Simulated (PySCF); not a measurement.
Frontier orbitals and the lowest excitations

C3H7N.
Structure used (GFN2-xTB), in Å, numbered top down from 1:
```
atom  x, y, z in Å
C1    -1.3632   -0.2015   -0.1927
C2    -0.0649    0.5653    0.0463
C3     1.0518   -0.3573    0.4364
N4     2.2126   -0.4199   -0.0295
H5    -1.6530   -0.7493    0.7012
H6    -2.1662    0.4841   -0.4529
H7    -1.2397   -0.9125   -1.0069
H8     0.2125    1.1300   -0.8483
H9    -0.2125    1.2770    0.8647
H10    0.8162   -1.0609    1.2317
H11    2.4117    0.2476   -0.7760
```

Level of theory: PySCF 2.14.0, density-fitted response routines, TDDFT B3LYP/def2-SVPD, vertical, gas phase, core orbitals frozen in the response.

Frontier orbitals with the atoms that hold most of them (Löwdin shares over 4%, at most four atoms; ? is withheld):

```json
{"orbital": "LUMO+2", "ε (eV)": "1.03", "atoms": "H11 20%, H8 16%, H5 13%, C1 10%"}
{"orbital": "LUMO+1", "ε (eV)": "0.53", "atoms": "C1 22%, C2 18%, C3 12%, H8 9%"}
{"orbital": "LUMO", "ε (eV)": "-0.35", "atoms": "?"}
{"orbital": "HOMO", "ε (eV)": "?", "atoms": "N4 60%, C3 15%, C2 8%, H11 8%"}
{"orbital": "HOMO-1", "ε (eV)": "-8.70", "atoms": "?"}
{"orbital": "HOMO-2", "ε (eV)": "-9.96", "atoms": "C2 26%, C1 23%, H8 16%, H5 13%"}
{"orbital": "HOMO-3", "ε (eV)": "-10.42", "atoms": "C1 33%, C2 16%, H7 16%, H6 10%"}
```

(1) Which atoms hold the HOMO-1, and with what shares?

(2) Which atoms hold the LUMO, and with what shares?

(3) What is the HOMO energy, and the HOMO–LUMO gap?

Results:

(1) N4 (bonded to C and H) 44%; C3 (bonded to C, N and H) 28%; C2 (bonded to 2 C and 2 H) 10%; C1 (bonded to C and 3 H) 5%. By element: nitrogen 44%, carbon 43%.

(2) C3 (bonded to C, N and H) 35%; N4 (bonded to C and H) 35%; C2 (bonded to 2 C and 2 H) 7%; C1 (bonded to C and 3 H) 5%. By element: carbon 48%, nitrogen 35%.

(3) ε(HOMO) = -7.08 eV; the gap is 6.73 eV (0.2473 hartree).

Task: How does S1 compare with the orbital gap of 6.73 eV?

Result: S1 is at 5.16 eV (f = 0.0018), 1.57 eV below the gap, made of HOMO→LUMO (98%). Without the coupling terms of the response equations the lowest excitation would equal the gap.

Task: Give energy, strength and leading configuration of S1 and S2, and follow the Löwdin shares of the leading atoms from the occupied to the empty orbital.

Result: 
- S1 (5.16 eV, f 0.0018), HOMO→LUMO (98%): N4 60% → 35%, C3 15% → 35%
- S2 (6.74 eV, f 0.012), HOMO→LUMO+1 (92%): N4 60% → at most 9%, C3 15% → 12%, C1 at most 9% → 22%, C2 8% → 18%

One conformer stands for the species.

Cost: the TDDFT B3LYP/def2-SVPD run behind this (11 atoms in its input) took 8.4 s of wall time on one thread (processor not recorded).
